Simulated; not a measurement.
The cluster C4, relaxed as a triplet with UKS PBE-D4/def2-TZVP, starting from the PBE-D4/def2-TZVP geometry of the neutral singlet. Force threshold 0.02 eV/Å.

At PBE-D4/def2-TZVP a singlet of charge 0 lies 0.48 eV below the triplet, each at its own geometry. The structure comes from a short search, and lower isomers may exist.

Start:

```xyz
4

C     0.682    0.290    0.130
C    -0.682   -0.291   -0.129
C    -0.492    0.784    0.834
C     0.492   -0.783   -0.835
```

```tsv
step	energy (eV)	largest force component (eV/Å)	SCF passes
1	-4133.7944	1.807	19
2	-4133.8935	0.745	23
3	-4133.9225	0.134	24
4	-4133.9236	0.010	25
```

Force components are those of the run's own axes.

End:

```xyz
4

C     0.716    0.305    0.136
C    -0.716   -0.305   -0.136
C    -0.473    0.754    0.803
C     0.473   -0.754   -0.803
```

By distances, no bond broke or formed. The bond that changes most is C1–C2, from 1.51 to 1.58 Å (atoms count from 1).

No frequencies were taken in this run, so the end may be a saddle point.

It took 2.4 s on 4 threads of Arm Neoverse V1 on a shared host.
